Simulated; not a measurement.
Reactions of C$_{4}$H$_{4}$F$_{2}$, SMILES `FC1=CCC1F`.

Gas-phase electronic energies from the program, PBE0-D4/def2-TZVP geometries. CBS: MP2 limit from def2 TZ/QZ plus the TZ coupled-cluster correction, frozen cores. This one scheme is used for every species, atoms too. Double bonds are as drawn, so ΔE can hold a change between cis and trans. Functionals use def2-TZVPP. No spin–orbit coupling; open shells (•) take unrestricted orbitals. Spin–orbit coupling would lower the free atoms: a little for C, F. One conformer a species, not always the lowest.

| reaction | ωB97X-V (kcal/mol) | MP2/CBS(def2) (kcal/mol) | PBE-D4 (kcal/mol) | B2PLYP (kcal/mol) |
| --- | --- | --- | --- | --- |
| `FC1=CCC1F` + H₂ → `FC1C=CC1` + H–F | -18.9 | -23.9 | -17.4 | -20.5 |
| `FC1=CCC1F` → 4 C• + 2 F• + 4 H• | 1023.9 | 1050.5 | 1064.6 | 1011.1 |
| `FC1=CCC1F` + HCl → `FC1=CCC1Cl` + H–F | -2.6 | -9.0 | -4.3 | -3.5 |
| `FC1=CCC1F` → `C=C(F)C(=C)F` | -7.6 | -7.9 | -9.9 | -12.4 |
| `FC1=CCC1F` → `FC1=CC(F)C1` | -2.5 | -2.5 | -2.5 | -2.4 |
| `FC1=CCC1F` → `C=C(F)/C=C/F` | -7.0 | -7.6 | -10.0 | -12.3 |
| `FC1=CCC1F` → `F[C@@H]1C=C[C@H]1F` | -0.3 | -0.3 | 1.4 | -0.1 |
| `FC1=CCC1F` → `CC#CC(F)F` | 3.3 | -1.2 | 3.6 | -2.8 |
| `FC1=CCC1F` → `C=C/C(F)=C\F` | -1.8 | -2.1 | -4.8 | -7.0 |
| `FC1=CCC1F` → `F/C=C\C=C/F` | -5.9 | -6.8 | -9.4 | -11.4 |

Question: Give the CCSD(T)/CBS values in the same order. (Best estimate.)

Answer: The calculation gave: -22.8, 1019.0, -5.9, -10.0, -2.3, -9.4, -0.6, 0.3, -4.5, -8.6 kcal/mol.

Largest T1 diagnostic: 0.013, for `F/C=C\C=C/F`.

Wall times of runs on species here (2 to 10 atoms): PBE-D4/def2-TZVPP single point (13 runs), 0.1 to 3.7 s each; wB97X-V/def2-TZVPP single point (13 runs), 0.15 to 9.5 s each; PBE0-D4/def2-TZVP relaxation (13 runs), 0.15 to 47 s each; CCSD(T)/def2-TZVPP single point (13 runs), 0.1 s to 3 min each. They ran on 2 to 4 threads of various AMD EPYC, Arm Neoverse and Intel Xeon processors (where recorded). Some hosts were shared, so the times are rough. The program was a development build.
